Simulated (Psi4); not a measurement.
# PH2 (SMILES [PH2]): UB3LYP/cc-pVDZ (sweep point 1)

What is the vertical ionisation energy of PH2 at UB3LYP/cc-pVDZ (sweep point 1)? 

The results are computed with Psi4 1.11.

## 1. The system as given

The species is PH2 (3 atoms), meant as a doublet with charge 0. As SMILES, `[PH2]`. The shape is that of a GFN2-xTB optimisation.

Bond lengths: P1–H2 1.392 Å, P1–H3 1.392 Å. Angles: H2–P1–H3 91.4°.

## 2. The energy at UB3LYP/cc-pVDZ (sweep point 1)

calc.dat

```
memory 1600 mb

molecule molecule1 {
  0 2
  P      0.514470    -0.302750     0.252680
  H      0.111510     1.027360     0.172420
  H     -0.625980    -0.724620    -0.425100
  units angstrom
  symmetry c1
}

set globals {
  reference uks
  puream true
  scf_type pk
  dft_radial_points 99
  dft_spherical_points 590
  maxiter 150
}

E = energy('b3lyp/cc-pVDZ')
```

Command:

```console
$ psi4 -i calc.dat -o calc.out -n 1
```

calc.out:

```text
[...]
  Running in c1 symmetry.
[...]
  Nuclear repulsion =   11.669271134122123
[...]
  Multiplicity = 2
[...]
  Nalpha       = 9
  Nbeta        = 8
[...]
    Number of basis functions: 28
[...]
   @UKS iter   1:  -342.49893876200161   -2.56654e-01   6.24581e-03 DIIS/ADIIS
[...]
   @UKS iter   7:  -342.52253929385046   -1.54755e-08   6.12055e-07 DIIS
[...]
   @S^2 Observed:                7.538452242E-01
[...]
    Orbital Energies [Eh]
    ---------------------
    Alpha Occupied:
       1A    -77.092876     2A     -6.564233     3A     -4.730654
       4A     -4.724329     5A     -4.721193     6A     -0.642950
       7A     -0.390838     8A     -0.308689     9A     -0.247343
    Alpha Virtual:
      10A      0.038107    11A      0.055187    12A      0.296661
      13A      0.307715    14A      0.406085    15A      0.410076
      16A      0.430718    17A      0.432089    18A      0.439853
      19A      0.525745    20A      0.578995    21A      0.768000
      22A      0.921478    23A      1.355642    24A      1.379386
      25A      1.477216    26A      1.567200    27A      2.004600
[...]
  @UKS Final Energy:  -342.52253929385046
   => Energetics <=
    Nuclear Repulsion Energy =             11.6692711341221234
    One-Electron Energy =                -496.1113360445409057
    Two-Electron Energy =                 161.2315106311900763
    DFT Exchange-Correlation Energy =     -19.3119850146217722
    Empirical Dispersion Energy =           0.0000000000000000
    VV10 Nonlocal Energy =                  0.0000000000000000
    Total Energy =                       -342.5225392938504569
[...]
 Multipole Moments:
 ------------------------------------------------------------------------------------
     Multipole            Electronic (a.u.)      Nuclear  (a.u.)        Total (a.u.)
 ------------------------------------------------------------------------------------
 L = 1.  Multiply by 2.5417464519 to convert [e a0] to [Debye]
 Dipole X            :          1.3079791           -1.5599025           -0.2519234
 Dipole Y            :         -0.6947869            0.8286003            0.1338134
 Dipole Z            :         -0.0000000            0.0000000            0.0000000
 Magnitude           :                                                    0.2852567
[...]
```

Run time: 6.6 s. Hardware: 1 thread of Intel Xeon Platinum 8259CL at 2.50GHz (Skylake/Cascade Lake), shared host; peak memory 0.43 GiB.

## 3. The singlet cation, same level

job.inp

```
memory 1600 MB

molecule geom {
  1 1
  P      0.514470    -0.302750     0.252680
  H      0.111510     1.027360     0.172420
  H     -0.625980    -0.724620    -0.425100
  units angstrom
  symmetry c1
}

set {
  basis cc-pVDZ
  reference rks
  puream true
  scf_type pk
  dft_radial_points 99
  dft_spherical_points 590
}

e, wfn = energy('b3lyp', return_wfn=True)
```

Command:

```console
$ psi4 job.inp job.out -n 1
```

job.out:

```text
[...]
  Running in c1 symmetry.
[...]
  Nuclear repulsion =   11.669271134122123
[...]
  Multiplicity = 1
[...]
  Nalpha       = 8
  Nbeta        = 8
[...]
    Number of basis functions: 28
[...]
   @RKS iter   1:  -342.15608997273301    8.61945e-02   2.32534e-03 DIIS/ADIIS
[...]
   @RKS iter   6:  -342.15873252995516   -4.81833e-09   1.45156e-07 DIIS
[...]
    Orbital Energies [Eh]
    ---------------------
    Doubly Occupied:
       1A    -77.484448     2A     -6.947192     3A     -5.117629
       4A     -5.104221     5A     -5.100979     6A     -0.959121
       7A     -0.698309     8A     -0.616767
[...]
  @RKS Final Energy:  -342.15873252995516
   => Energetics <=
    Nuclear Repulsion Energy =             11.6692711341221234
    One-Electron Energy =                -490.0196880038689642
    Two-Electron Energy =                 155.2586853763466763
    DFT Exchange-Correlation Energy =     -19.0670010365549771
    Empirical Dispersion Energy =           0.0000000000000000
    VV10 Nonlocal Energy =                  0.0000000000000000
    Total Energy =                       -342.1587325299551594
[...]
 Multipole Moments:
 ------------------------------------------------------------------------------------
     Multipole            Electronic (a.u.)      Nuclear  (a.u.)        Total (a.u.)
 ------------------------------------------------------------------------------------
 L = 1.  Multiply by 2.5417464519 to convert [e a0] to [Debye]
 Dipole X            :          1.1279141           -1.5599025           -0.4319884
 Dipole Y            :         -0.5991352            0.8286003            0.2294651
 Dipole Z            :         -0.0000000            0.0000000           -0.0000000
 Magnitude           :                                                    0.4891505
[...]
```

Run time: 4.8 s. Hardware: 1 thread of Intel Xeon Platinum 8259CL at 2.50GHz (Skylake/Cascade Lake), shared host; peak memory 0.43 GiB.

## 4. Results

Level: UB3LYP/cc-pVDZ (sweep point 1).

| quantity | value |
| --- | --- |
| doublet PH2: total energy | -342.52254 Eh |
| doublet PH2: dipole moment | 0.73 D |
| doublet PH2: HOMO energy (highest over α and β) | -6.73 eV |
| doublet PH2: LUMO energy (lowest over α and β) | -3.28 eV |
| doublet PH2: ⟨S²⟩ | 0.754 |
| singlet cation: total energy | -342.15873 Eh |
| singlet cation: HOMO energy | -16.78 eV |
| singlet cation: LUMO energy | -13.00 eV |
| singlet cation: HOMO–LUMO gap | 3.79 eV |
| vertical ionisation energy (to the singlet cation) | 9.900 eV |

What this shows: The vertical ionisation energy comes to 9.90 eV (955 kJ/mol). Only the singlet of the ionised species was computed; a triplet could lie lower.
